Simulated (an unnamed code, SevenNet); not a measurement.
## 1T (CdI2-type) TaSe2 (undistorted form, which takes a superstructure on cooling): properties by level of theory

```
level (code)         lattice parameter a (Å)  c axis length (Å)
-------------------  -----------------------  -----------------
SevenNet-0                               [?]                [?]
PBE (unnamed code)                           3.498                [?]
RPBE (unnamed code)                          3.540              8.417
PBE-D3(BJ) (unnamed code)                      [?]              6.145
rVV10 (unnamed code)                           [?]              6.331
PBE0 (unnamed code)                          3.479              6.824
```

Question: Fill in the missing entries.

Answer: 
- SevenNet-0, lattice parameter a (Å): 3.490
- SevenNet-0, c axis length (Å): 6.654
- PBE (unnamed code), c axis length (Å): 6.965
- PBE-D3(BJ) (unnamed code), lattice parameter a (Å): 3.440
- rVV10 (unnamed code), lattice parameter a (Å): 3.530

Caveats: the cell comes from a level without a dispersion term, which matters for the spacing of layers, chains or molecules (PBE, RPBE, PBE0); the relaxation could not lower the start's symmetry, so the cell can be a saddle point above a distorted one (SevenNet-0, PBE, RPBE, PBE-D3(BJ), rVV10, PBE0). The unnamed code's density-functional and Hartree–Fock values are scalar-relativistic unless marked +SOC, with PAW data made under PBE.

The computed numbers hold no vibrational or temperature effects.
